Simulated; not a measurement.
Job for the program: R-CCSD(T)/aug-cc-pVDZ on NH3 (SMILES N) with ghost functions, monomers drawn apart or pushed together.

Input:
```yaml
crystal:
  periodic: [false, false, false]
  atoms:
    - {symbol: N, position_ang: [0.15180050, -0.07539471, 5.39120983]}
    - {symbol: H, position_ang: [0.99583875, 0.20689193, 5.87646418]}
    - {symbol: H, position_ang: [-0.63927415, 0.22234031, 5.95080148]}
    - {symbol: H, position_ang: [0.14053536, -1.08850950, 5.35577052]}
basis:
  gaussian:
    orbitals: aug-cc-pVDZ
    ghost_atoms:
      - {symbol: O, position_ang: [-0.02702293, 1.19407047, 1.18962619]}
      - {symbol: Ga, position_ang: [-0.08437439, -0.03814934, -0.09935988]}
      - {symbol: H, position_ang: [0.01076232, 0.80999475, 2.08896919]}
      - {symbol: H, position_ang: [-0.14647985, 0.52257131, -1.55496223]}
      - {symbol: H, position_ang: [-0.06849732, -1.55463567, 0.31431137]}
magnetization: {spin_polarized: false}
correlation: {method: ccsd_t, electrons: outside_noble_gas}
scf: {lower_state_search: off}
```

The log:

```
WARN dft: RAYON_NUM_THREADS=1 ignored (pool sized by the plan → 1); use --threads N
Functional definition: HF
these checks for a lower state are left out or cut short: stability, starts, cluster_reference, orbital_swaps, neighbouring_geometries, increment
integrals: 0.26 GiB planned
1053 factors; integrals over basis functions are off by at most 1.1e-3 eV
mean field: 0.21 GiB planned
mean field evaluation 1: about -1527.4374 eV, gradient 3.1e1 eV
mean field evaluation 2: about -1527.4371 eV, gradient 3.1e1 eV
mean field evaluation 4: about -1529.4153 eV, gradient 1.6e0 eV
mean field evaluation 8: about -1529.4269 eV, gradient 6.4e-4 eV
mean field -1529.42694147 eV, -56.2054034163 hartree, gradient 2.6e-6 eV, S^2 0.000000; 0 other end points of the search recorded, 0 dependent functions left out
1 core orbitals not correlated
reference -1529.42694147 eV, -56.2054034163 hartree; 4, 4 occupied and 131, 131 virtual orbitals, 1053 factors
second order -5.42906978 eV of doubles, -0.00000000 eV of singles
coupled cluster: 0.75 GiB planned
cycle   1  -5.68730714 eV  change   -2.6e-1 eV  update   4.4e-2
cycle   2  -5.81288407 eV  change   -1.3e-1 eV  update   1.3e-2
cycle   3  -5.83833792 eV  change   -2.5e-2 eV  update   5.5e-3
cycle   4  -5.83761104 eV  change    7.3e-4 eV  update   1.3e-3
cycle   5  -5.83755246 eV  change    5.9e-5 eV  update   4.9e-4
cycle   6  -5.83756543 eV  change   -1.3e-5 eV  update   1.5e-4
cycle   7  -5.83752533 eV  change    4.0e-5 eV  update   6.1e-5
cycle   8  -5.83751396 eV  change    1.1e-5 eV  update   2.6e-5
cycle   9  -5.83751352 eV  change    4.4e-7 eV  update   1.1e-5
cycle  10  -5.83751244 eV  change    1.1e-6 eV  update   3.8e-6
perturbative correction -0.14890943 eV, -0.0054723207 hartree
Total energy: -1535.41336335 eV, -56.4254003625 hartree
Checks for a lower state left out: stability, starts, cluster_reference, orbital_swaps, neighbouring_geometries, increment
```

Self-consistency was reached.

Cost: around 11 core-seconds (rough).
